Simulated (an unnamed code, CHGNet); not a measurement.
**LiTaO3 (R3c, No. 161): properties by level of theory**

```
level (code)     equilibrium lattice constant a (Å)  lattice parameter c (Å)
---------------  ----------------------------------  -----------------------
CHGNet 0.3.0                                  5.210                   13.958
PBE (unnamed code)                                  5.191                   13.914
PBEsol (unnamed code)                               5.139                   13.765
```

The unnamed code's density-functional and Hartree–Fock values are scalar-relativistic unless marked +SOC, with PAW data made under PBE.

The computed numbers hold no vibrational or temperature effects.

The unnamed code is a program for electronic structure.
